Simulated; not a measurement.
Molecule: dilithium, Li$_{2}$, net charge 0, singlet state. SMILES: [Li][Li]

Atoms: Li1, Li2. Bonds: Li1-Li2.

Optimised bond lengths (Å) and angles (degrees) at several levels: PBE/def2-TZVP with the program; r2SCAN/def2-TZVP with the program; B3LYP-D3(BJ)/def2-TZVP with the program.

| coordinate | PBE/def2-TZVP | r2SCAN/def2-TZVP | B3LYP-D3(BJ)/def2-TZVP |
|---|---|---|---|
| Li1-Li2 | [?] | 2.766 | 2.722 |

Question: Fill in the missing entries.

Answer: 
- Li1-Li2, PBE/def2-TZVP: 2.743
